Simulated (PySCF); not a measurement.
# A survey of ¹⁵N NMR shifts

Theoretical values (PySCF 2.14.0 with density-fitted response routines): structure optimised with GFN2-xTB, PBE0/pcSseg-1 with gauge-including orbitals. Fast rotation and ring inversion assumed for equivalent nuclei, no solvent, no relativistic terms, a single conformation.

Shieldings were converted by a linear fit to measured shifts: ¹⁵N: δ = -148.07 − 0.921σ (rms 6.3 ppm, 71 shifts vs CH3NO2, solution or neat liquid). A few per cent of atoms miss by over 2 rms, more outside the fitted compound classes.

Task: Give the ¹⁵N shifts of `CC#C[C@H](C#N)[SiH2]F`, `C#C/C=C\C#N`, `C[C@H]1[SiH2]C(F)=C1C#N`, `N#CC[C@]1(F)C=C[SiH2]1`.

Result: 
```
               compound       environment  δ (ppm)
  CC#C[C@H](C#N)[SiH2]F  nitrile nitrogen   -116.6
            C#C/C=C\C#N  nitrile nitrogen    -85.3
C[C@H]1[SiH2]C(F)=C1C#N  nitrile nitrogen    -90.7
 N#CC[C@]1(F)C=C[SiH2]1  nitrile nitrogen   -112.5
```

Task: Order these by ¹⁵N shift, lowest first.
A. C=N
B. N#CC1=CC[SiH2][C@H]1F
C. CCN[SiH2][C@@H](C)CC
D. CC(=O)NC(C)=S

Result: C (-355.8 ppm, nitrogen bonded to C, Si, H), D (-196.6 ppm, amide-type nitrogen), B (-97.9 ppm, nitrile nitrogen), A (-29.8 ppm, imine nitrogen).

Run times: 8 timed runs behind this (PBE0/pcSseg-1 NMR shielding; inputs of 5 to 25 atoms) needed 1.7 to 84 s of wall time each (median 33 s), on one thread of Arm Neoverse N1 or Arm Neoverse V1 (where recorded). Some hosts were shared with other jobs, which can slow a run.
